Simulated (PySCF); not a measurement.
# C2H2F2OS: the cost of one run

Computed with PySCF 2.14.0; each step states its level. No surroundings beyond the atoms listed, unless a continuum is named. Atoms count from 0, parts from 1.

## (1) The system as given

8 atoms, charge 0, multiplicity 1; geometry: GFN2-xTB. Parts: 1 = atoms 0–3, `O=C(F)F`, charge 0; 2 = atoms 4–7, `C=S`, charge 0.

## (2) Geometry optimisation at PBE0-D3(BJ)/def2-SVP

Job settings and geometry (Å):

```
{"job": {"xc": "PBE0", "basis": "def2-SVP", "d3": "d3bj", "grid": 2, "kind": "geom"}, "charge": 0, "multiplicity": 1, "parts": [{"atoms": "0-3", "charge": 0, "multiplicity": 1}, {"atoms": "4-7", "charge": 0, "multiplicity": 1}]}
O     -0.624899     0.972257    -1.125416
C     -0.111623     0.622147    -0.131282
F     -0.725606     0.080167     0.912558
F      1.186885     0.402744     0.037004
C     -0.600392     3.682489    -0.240572
S      0.035908     2.929968     1.024834
H     -0.751288     4.751813    -0.246154
H     -0.893306     3.117511    -1.120891
```

On the command line:

```sh
> OMP_NUM_THREADS=1 python cluster_run.py task.json out
```

The driver reads the jobs from task.json and runs them one after another.

Q: Estimate the wall time and peak memory of this first job on 1 thread of Intel Xeon Platinum 8259CL at 2.50GHz, shared host.

About 57 s, with a peak of 0.52 GiB.
